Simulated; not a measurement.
Reaction (substitution at a C–C bond): `O=CCC=O` + CH₃OH → `COCC=O` + `C=O`

Calculated with an electronic-structure code (gas phase, PBE0-D4/def2-TZVP geometries, no zero-point term in ΔE). CCSD(T)/CBS is the MP2 limit (def2-TZVPP, def2-QZVPP) plus CCSD(T) − MP2 in def2-TZVPP, frozen cores. This one scheme is used for every species. Functionals use def2-TZVPP. B3LYP here is the variant with VWN-RPA as its local correlation; programs differ in this. Each species was taken in one conformer, which may not be the lowest.

```
  species  B3LYP-D4 energy (Eh)
`O=CCC=O`            -267.26609
    CH₃OH            -115.78095
 `COCC=O`            -268.46774
    `C=O`            -114.55645
```

(1) Work out ΔE.

Largest T1 diagnostic among the species: 0.016.

Answers

(1) ΔE = (-268.46774) + (-114.55645) − (-267.26609) − (-115.78095) = 0.02285 Eh = +0.62 eV. CCSD(T)/CBS gives +0.65 eV.

At CCSD(T), def2-SVP lies −0.13 eV from the extrapolated value and def2-TZVPP −0.04 eV. In def2-TZVPP, CCSD(T) changes the Hartree–Fock value by +0.05 eV (the triples alone add +0.00 eV) and MP2 changes it by +0.10 eV.

Wall times of runs on species here (4 to 11 atoms): PBE0-D4/def2-TZVPP single point (4 runs), 0.35 to 5.5 s each; PBE0-D4/def2-TZVP vibrational analysis (4 runs), 4 s to 5.7 min each. They ran on 2 to 4 threads (processor not recorded). The program was a development build.
